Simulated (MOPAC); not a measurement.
**A workflow on CH5OSi (SMILES C[SiH2][O])**

Aim: a geometry optimisation (doublet CH5OSi, AM1), then the harmonic vibrations (doublet CH5OSi, AM1), then the charge distribution (doublet CH5OSi, AM1), then the energy (singlet CH5OSi+, AM1), then a geometry optimisation (singlet CH5OSi+, AM1) of CH5OSi. 

The calculation is run with MOPAC 23.2.5.

6 further runs of the same task are left out: 2 that didn't finish, 4 set aside as unsound or not needed.

## 1. The system as given

CH5OSi: 8 atoms, total charge 0, spin state doublet. As SMILES, `C[SiH2][O]`. All atoms were displaced at random from a relaxed shape. The run starts from this shape.

Bond lengths: C1–Si2 2.031 Å, Si2–O3 1.578 Å, C1–H4 1.017 Å, C1–H5 0.982 Å, C1–H6 1.059 Å, Si2–H7 1.383 Å, Si2–H8 1.502 Å. Some angles: C1–Si2–O3 103.5°, C1–Si2–H7 104.7°, C1–Si2–H8 95.7°, O3–Si2–H7 121.3°, O3–Si2–H8 107.7°, Si2–C1–H4 117.1°, Si2–C1–H5 104.8°, Si2–C1–H6 103.5°, H7–Si2–H8 119.3°, H4–C1–H5 119.1°.

## 2. A geometry optimisation at AM1 (COSMO acetonitrile) (run 1)

Input file input.mop:

```
AM1 GNORM=0.05 DOUBLET EPS=35.7 RHF OPEN(1,1) CYCLES=300 GRADIENTS LBFGS AUX(PRECISION=6) THREADS=1
CH5OSi charge 0
C[SiH2][O]
C     -0.570365     0.705056    -0.442990
Si     0.528996    -0.741694     0.465446
O      1.930007    -0.646894    -0.255200
H     -0.594115     0.699740    -1.459260
H     -1.416546     0.727304     0.054434
H     -0.094548     1.602558    -0.143820
H      0.398903    -0.483400     1.817624
H     -0.218467    -1.896951    -0.137604
```

Launch:

```console
$ mopac input.mop
```

input.out:

```text
MOPAC v23.2.5
AM1 CALCULATION RESULTS
[...]
 *  GNORM      - EXIT WHEN GRADIENT NORM DROPS BELOW 0.050
[...]
           Empirical Formula: C H5 O Si  =     8 atoms
      MOLECULAR POINT GROUP   :   C1
[...]
 CYCLE:     1 TIME:   0.023 TIME LEFT:  2.00D  GRAD.:   236.603 HEAT:  24.06150
[...]
 CYCLE:    44 TIME:   0.016 TIME LEFT:  2.00D  GRAD.:     0.346 HEAT: -11.86357
[...]
     HERBERTS TEST WAS SATISFIED IN BFGS
     SCF FIELD WAS ACHIEVED
[...]
          FINAL HEAT OF FORMATION =        -11.90144 KCAL/MOL =     -49.79560 KJ/MOL
          VAN DER WAALS AREA      =        101.63 SQUARE ANGSTROMS
          DIELECTRIC ENERGY       =         -0.28428 EV
          COSMO AREA              =        101.63 SQUARE ANGSTROMS
          COSMO VOLUME            =         88.58 CUBIC ANGSTROMS
          GRADIENT NORM           =          0.55238          =       0.19530 PER ATOM
          IONIZATION POTENTIAL    =         12.675934 EV          STATE:   1 DOUBLET A"
          HOMO (SOMO) LUMO (EV)   =      -11.244 ( -7.182)  1.219
          NO. OF FILLED LEVELS    =          9
          AND NO. OF OPEN LEVELS  =          1
          MOLECULAR WEIGHT        =         61.1354         POINT GROUP:  Cs
[...]
              NET ATOMIC CHARGES AND DIPOLE CONTRIBUTIONS
  ATOM NO.   TYPE          CHARGE      No. of ELECS.   s-Pop       p-Pop
    1          C          -0.602241        4.6022     1.27035     3.33189
    2         Si           1.129696        2.8703     0.82344     2.04686
    3          O          -0.533211        6.5332     1.94806     4.58515
    4          H           0.105215        0.8948     0.89479
    5          H           0.107322        0.8927     0.89268
    6          H           0.106070        0.8939     0.89393
    7          H          -0.161436        1.1614     1.16144
    8          H          -0.151415        1.1514     1.15142
 DIPOLE           X         Y         Z       TOTAL
 POINT-CHG.    -3.166    -0.536     1.478     3.535
 HYBRID        -0.374     0.551    -0.274     0.720
 SUM           -3.540     0.014     1.204     3.739
[...]
 * JOB ENDED NORMALLY *
[...]
```

It took 0.95 s on 1 thread of Arm Neoverse N1, shared host.

The path in brief:

```tsv
step	energy from the first frame kept (eV)	largest force (eV/Å)
0	0.0000	5.9726
2	-1.0242	2.1279
4	-1.0242	2.1271
6	0.0770	10.7581
8	-1.4569	1.1225
10	-1.5101	0.4998
12	-1.5385	0.3578
14	-1.5522	0.1619
16	-1.5575	0.0958
18	-1.5590	0.0265
20	-1.5592	0.0126
22	-1.5594	0.0128
24	-1.5578	0.0241
26	-1.5576	0.0099
28	-1.5578	0.0065
30	-1.5577	0.0166
32	-1.5578	0.0078
34	-1.5579	0.0119
36	-1.5580	0.0034
38	-1.5579	0.0059
40	-1.5579	0.0209
42	-1.5577	0.0083
43	-1.5579	0.0083
```

After the run. Bond lengths: C1–Si2 1.800 Å, Si2–O3 1.797 Å, C1–H4 1.115 Å, C1–H5 1.117 Å, C1–H6 1.114 Å, Si2–H7 1.439 Å, Si2–H8 1.439 Å. Some angles: C1–Si2–O3 110.3°, C1–Si2–H7 111.3°, C1–Si2–H8 111.7°, O3–Si2–H7 104.5°, O3–Si2–H8 103.0°, Si2–C1–H4 112.0°, Si2–C1–H5 111.5°, Si2–C1–H6 111.9°, H7–Si2–H8 115.4°, H4–C1–H5 107.0°.

## 3. The harmonic vibrations at AM1 (COSMO acetonitrile) (run 2)

Input file calc.mop:

```
AM1 THERMO EPS=35.7 RHF FORCE OPEN(1,1) ISOTOPE CHARGE=0 DOUBLET AUX(PRECISION=6) THREADS=1
CH5OSi
C[SiH2][O]
C -0.535216 1 0.712607 1 -0.359711 1
Si 0.358772 1 -0.673604 1 0.361785 1
O 2.055453 1 -0.695116 1 -0.229478 1
H -0.602150 1 0.634197 1 -1.469638 1
H -1.581052 1 0.770192 1 0.026952 1
H -0.048302 1 1.687724 1 -0.127299 1
H 0.476003 1 -0.533877 1 1.789206 1
H -0.159638 1 -1.936404 1 -0.093190 1
```

Launch:

```console
$ mopac calc.mop
```

calc.out:

```text
MOPAC v23.2.5
AM1 CALCULATION RESULTS
[...]
           Empirical Formula: C H5 O Si  =     8 atoms
      MOLECULAR POINT GROUP   :   Cs
[...]
 DIPOLE           X         Y         Z       TOTAL
 POINT-CHG.    -0.567    -3.489    -0.053     3.535
 HYBRID        -0.720    -0.022     0.005     0.720
 SUM           -1.287    -3.511    -0.047     3.740
          GRADIENT NORM =   0.60936
[...]
          ZERO POINT ENERGY      35.207 KCAL/MOL
[...]
 FREQUENCY           202.00         C 1 -- H 6         +31.9% (287.2%)      0.0%
[...]
 FREQUENCY           210.94         C 1 -- Si2         +26.9% (244.8%)      1.4%
[...]
 FREQUENCY          2674.99         Si2 -- H 7         +48.7% ( 67.0%)     95.3%
[...]
 FREQUENCY          3056.21         C 1 -- H 5         +64.8% ( 82.9%)     99.0%
[...]
 FREQUENCY          3059.01         C 1 -- H 4         +48.8% ( 72.1%)     97.6%
[...]
 FREQUENCY          3159.02         C 1 -- H 5         +33.8% ( 55.9%)     96.6%
[...]
   TEMP. (K)   PARTITION FUNCTION   H.O.F.    ENTHALPY  HEAT CAPACITY ENTROPY
                                   KCAL/MOL   CAL/MOLE    CAL/K/MOL  CAL/K/MOL
 298.00  VIB.     0.3896D+01                  1365.7250    10.6301     7.2852
         ROT.     0.3233D+05                   888.2803     2.9808    23.6153
         INT.     0.1259D+06                  2254.0053    13.6109    30.9005
         TRA.     0.4621D+27                  1480.4672     4.9680    38.2490
         TOT.                      -11.902    3734.4725    18.5789    69.1495
 200.00  VIB.     0.1921D+01                   521.0815     6.5485     3.9024
         ROT.     0.1777D+05                   596.1613     2.9808    22.4266
[...]
           FORCE CONSTANT IN CARTESIAN COORDINATES (Millidynes/A)
    ATOM   CHEMICAL       X               Y               Z
   NUMBER   SYMBOL  FORCE CONSTANT  FORCE CONSTANT  FORCE CONSTANT
      1       C        5.372103        7.393808        8.304540
      2      Si        4.324538        3.980845        9.957754
      3       O        0.611013        2.679413        0.094728
      4       H        1.270491        1.599056        3.739010
      5       H        1.233657        4.696687        0.638713
      6       H        1.270710        1.608186        3.729661
      7       H        0.657297        0.736042        2.715183
      8       H        0.657432        0.742201        2.708889
[...]
 * JOB ENDED NORMALLY *
[...]
```

Run time: 0.67 s. Hardware: 1 thread of Arm Neoverse N1, shared host.

## 4. Energy and one-electron properties at AM1 (COSMO acetonitrile) (run 3)

Input file calc.mop:

```
AM1 DISP VECTORS EPS=35.7 DOUBLET PL RHF 1SCF THREADS=1 AUX(PRECISION=6)
properties of CH5OSi

C     -0.535216 1     0.712607 1    -0.359711 1
Si     0.358772 1    -0.673604 1     0.361785 1
O      2.055453 1    -0.695116 1    -0.229478 1
H     -0.602150 1     0.634197 1    -1.469638 1
H     -1.581052 1     0.770192 1     0.026952 1
H     -0.048302 1     1.687724 1    -0.127299 1
H      0.476003 1    -0.533877 1     1.789206 1
H     -0.159638 1    -1.936404 1    -0.093190 1
```

Launch:

```console
$ mopac calc.mop
```

calc.out:

```text
MOPAC v23.2.5
AM1 CALCULATION RESULTS
[...]
           Empirical Formula: C H5 O Si  =     8 atoms
      MOLECULAR POINT GROUP   :   Cs
[...]
     SCF FIELD WAS ACHIEVED
[...]
                              SUM =        -11.90176 KCAL/MOL = FINAL HEAT OF FORMATION
          VAN DER WAALS AREA      =        101.63 SQUARE ANGSTROMS
          TOTAL ENERGY            =       -599.40553 EV
          ELECTRONIC ENERGY       =       -536.41590 EV
          CORE-CORE REPULSION     =        -62.98963 EV
          DIELECTRIC ENERGY       =         -0.28428 EV
          COSMO AREA              =        101.63 SQUARE ANGSTROMS
          COSMO VOLUME            =         88.58 CUBIC ANGSTROMS
          IONIZATION POTENTIAL    =         12.675961 EV          STATE:   1 DOUBLET A"
          HOMO (SOMO) LUMO (EV)   =      -11.244 ( -7.182)  1.219
          NO. OF FILLED LEVELS    =          9
[...]
                             CARTESIAN COORDINATES
   1    C       -0.535216000     0.712607000    -0.359711000
   2   Si        0.358772000    -0.673604000     0.361785000
   3    O        2.055453000    -0.695116000    -0.229478000
   4    H       -0.602150000     0.634197000    -1.469638000
   5    H       -1.581052000     0.770192000     0.026952000
   6    H       -0.048302000     1.687724000    -0.127299000
   7    H        0.476003000    -0.533877000     1.789206000
   8    H       -0.159638000    -1.936404000    -0.093190000
           Empirical Formula: C H5 O Si  =     8 atoms
      MOLECULAR POINT GROUP   :   Cs
[...]
              NET ATOMIC CHARGES AND DIPOLE CONTRIBUTIONS
  ATOM NO.   TYPE          CHARGE      No. of ELECS.   s-Pop       p-Pop
    1          C          -0.602242        4.6022     1.27035     3.33189
    2         Si           1.129712        2.8703     0.82344     2.04685
    3          O          -0.533214        6.5332     1.94806     4.58516
    4          H           0.105211        0.8948     0.89479
    5          H           0.107328        0.8927     0.89267
    6          H           0.106078        0.8939     0.89392
    7          H          -0.161591        1.1616     1.16159
    8          H          -0.151280        1.1513     1.15128
 DIPOLE           X         Y         Z       TOTAL
 POINT-CHG.    -3.167    -0.537     1.477     3.535
 HYBRID        -0.374     0.551    -0.274     0.720
 SUM           -3.541     0.014     1.203     3.739
[...]
 * JOB ENDED NORMALLY *
[...]
```

Wall time 0.06 s (1 thread of Arm Neoverse N1, shared host).

Atomic charges (e):

```tsv
atom	program's own
C1	-0.602
Si2	+1.130
O3	-0.533
H4	+0.105
H5	+0.107
H6	+0.106
H7	-0.162
H8	-0.151
```

## 5. The singlet cation: the energy at AM1 (COSMO acetonitrile) (run 4)

Input file run.mop:

```
EPS=35.7 1SCF DISP CHARGE=1 AM1 AUX(PRECISION=6) T=10M THREADS=1
CH5OSi

C     -0.535216 +1     0.712607 +1    -0.359711 +1
Si     0.358772 +1    -0.673604 +1     0.361785 +1
O      2.055453 +1    -0.695116 +1    -0.229478 +1
H     -0.602150 +1     0.634197 +1    -1.469638 +1
H     -1.581052 +1     0.770192 +1     0.026952 +1
H     -0.048302 +1     1.687724 +1    -0.127299 +1
H      0.476003 +1    -0.533877 +1     1.789206 +1
H     -0.159638 +1    -1.936404 +1    -0.093190 +1
```

Launch:

```console
$ mopac run.mop
```

run.out:

```text
MOPAC v23.2.5
AM1 CALCULATION RESULTS
[...]
           Empirical Formula: C H5 O Si  =     8 atoms
      MOLECULAR POINT GROUP   :   Cs
[...]
     SCF FIELD WAS ACHIEVED
[...]
                              SUM =        199.70721 KCAL/MOL = FINAL HEAT OF FORMATION
          VAN DER WAALS AREA      =        101.63 SQUARE ANGSTROMS
          TOTAL ENERGY            =       -590.22930 EV
          ELECTRONIC ENERGY       =       -527.23967 EV
          CORE-CORE REPULSION     =        -62.98963 EV
          DIELECTRIC ENERGY       =         -2.81854 EV
          COSMO AREA              =        101.63 SQUARE ANGSTROMS
          COSMO VOLUME            =         88.58 CUBIC ANGSTROMS
          IONIZATION POTENTIAL    =         12.489530 EV
          HOMO LUMO ENERGIES (EV) =        -12.490 -5.648
          NO. OF FILLED LEVELS    =          9
[...]
                             CARTESIAN COORDINATES
   1    C       -0.535216000     0.712607000    -0.359711000
   2   Si        0.358772000    -0.673604000     0.361785000
   3    O        2.055453000    -0.695116000    -0.229478000
   4    H       -0.602150000     0.634197000    -1.469638000
   5    H       -1.581052000     0.770192000     0.026952000
   6    H       -0.048302000     1.687724000    -0.127299000
   7    H        0.476003000    -0.533877000     1.789206000
   8    H       -0.159638000    -1.936404000    -0.093190000
           Empirical Formula: C H5 O Si  =     8 atoms
      MOLECULAR POINT GROUP   :   Cs
[...]
              NET ATOMIC CHARGES AND DIPOLE CONTRIBUTIONS
  ATOM NO.   TYPE          CHARGE      No. of ELECS.   s-Pop       p-Pop
    1          C          -0.629189        4.6292     1.27051     3.35868
    2         Si           1.143553        2.8564     0.86725     1.98919
    3          O          -0.072931        6.0729     1.94828     4.12465
    4          H           0.134658        0.8653     0.86534
    5          H           0.140396        0.8596     0.85960
    6          H           0.135463        0.8645     0.86454
    7          H           0.065491        0.9345     0.93451
    8          H           0.082559        0.9174     0.91744
 DIPOLE           X         Y         Z       TOTAL
 POINT-CHG.    -1.251    -2.880     2.485     4.004
 HYBRID        -0.019     0.624    -0.451     0.770
 SUM           -1.270    -2.256     2.034     3.292
[...]
 * JOB ENDED NORMALLY *
[...]
```

Wall time 0.04 s (1 thread of Arm Neoverse N1, shared host).

## 6. The singlet cation: a structure relaxation at AM1 (COSMO acetonitrile) (run 5)

Input file mol.mop:

```
EPS=35.7 GNORM=0.05 EF CHARGE=1 CYCLES=200 AM1 THREADS=1 AUX(PRECISION=6)
AM1 optimise

C     -0.535216 1     0.712607 1    -0.359711 1
Si     0.358772 1    -0.673604 1     0.361785 1
O      2.055453 1    -0.695116 1    -0.229478 1
H     -0.602150 1     0.634197 1    -1.469638 1
H     -1.581052 1     0.770192 1     0.026952 1
H     -0.048302 1     1.687724 1    -0.127299 1
H      0.476003 1    -0.533877 1     1.789206 1
H     -0.159638 1    -1.936404 1    -0.093190 1
```

Launch:

```console
$ mopac mol.mop
```

mol.out:

```text
MOPAC v23.2.5
AM1 CALCULATION RESULTS

 *  AM1        - The AM1 Hamiltonian to be used
 *
 *
 *
 *                 CHARGE ON SYSTEM = +1
 *
 *
 *
 *  EPS=35.7   - USE COSMO IMPLICIT SOLVATION MODEL
 *  EF         - USE EF ROUTINE FOR MINIMUM SEARCH
 *  THREADS=1  - MULTI-THREADING NOT USED
 *  CYCLES=    - DO A MAXIMUM OF 200 STEPS
 *  GNORM      - EXIT WHEN GRADIENT NORM DROPS BELOW 0.050
 *  AUX        - OUTPUT AUXILIARY INFORMATION
EPS=35.7 GNORM=0.05 EF CHARGE=1 CYCLES=200 AM1 THREADS=1 AUX(PRECISION=6)
 AM1 optimise

   ATOM   CHEMICAL          X               Y               Z
  NUMBER   SYMBOL      (ANGSTROMS)     (ANGSTROMS)     (ANGSTROMS)

[... 74 lines left out ...]
          FINAL HEAT OF FORMATION =         65.99492 KCAL/MOL =     276.12275 KJ/MOL
[... 2 lines left out ...]
          DIELECTRIC ENERGY       =         -3.30107 EV
[... 7 lines left out ...]
          MOLECULAR WEIGHT        =         61.1354         POINT GROUP:  C1
[... 13 lines left out ...]
       FINAL  POINT  AND  DERIVATIVES
[... 53 lines left out ...]
              NET ATOMIC CHARGES AND DIPOLE CONTRIBUTIONS
[... 1 line left out ...]
  ATOM NO.   TYPE          CHARGE      No. of ELECS.   s-Pop       p-Pop
    1          C          -0.752428        4.7524     1.27655     3.47588
    2         Si           1.793342        2.2067     0.79107     1.41559
    3          O          -0.700405        6.7004     1.92625     4.77416
[... 4 lines of this table left out ...]
    8          H          -0.080123        1.0801     1.08012
 DIPOLE           X         Y         Z       TOTAL
 POINT-CHG.    -4.567     1.624     1.526     5.082
 HYBRID        -0.658     0.351     0.021     0.746
 SUM           -5.226     1.976     1.547     5.797

          ATOMIC ORBITAL ELECTRON POPULATIONS

     Atom    s        px        py        pz
    1  C   1.27655   1.17277   1.15790   1.14520
    2 Si   0.79107   0.53527   0.46791   0.41241
    3  O   1.92625   1.45713   1.62037   1.69666
    4  H   0.81028
    5  H   0.81226
    6  H   0.81107
    7  H   0.82678
    8  H   1.08012

 *                    *
 * JOB ENDED NORMALLY *
 *                    *

 TOTAL JOB TIME:             0.29 SECONDS

 == MOPAC DONE ==
```

Run time: 0.31 s. Hardware: 1 thread of Arm Neoverse N1, shared host.

The run stopped without converging.

## 7. Outcome

```
                                          quantity                      value
                         run 1, AM1: dipole moment                     3.74 D
                     run 1, AM1: heat of formation             -11.9 kcal/mol
            run 2, AM1: lowest harmonic wavenumber                   202 cm⁻¹
           run 2, AM1: highest harmonic wavenumber                  3159 cm⁻¹
                     run 2, AM1: zero-point energy               147.3 kJ/mol
                          run 3, AM1: total energy               -22.02775 Eh
               singlet cation, run 4: total energy               -21.69053 Eh
                singlet cation, run 4: HOMO energy                  -12.49 eV
                singlet cation, run 4: LUMO energy                   -5.65 eV
              singlet cation, run 4: HOMO–LUMO gap                    6.84 eV
          singlet cation, run 4: heat of formation             199.7 kcal/mol
                             singlet cation, run 5  no result (not converged)
vertical ionisation energy (to the singlet cation)                   9.176 eV
```

What this shows: The vertical ionisation energy comes to 9.18 eV (885 kJ/mol). The continuum is in equilibrium with both charges, so this lies below a true vertical value in solution, where the slow polarisation stays frozen. Only the singlet of the ionised species was computed; a triplet could lie lower. The optimisation (run 1, AM1) stopped short of its gradient threshold. The optimisation (run 1, AM1) took 43 steps and changed the energy by -1.558 eV. All 18 modes (run 2, AM1) are real. 
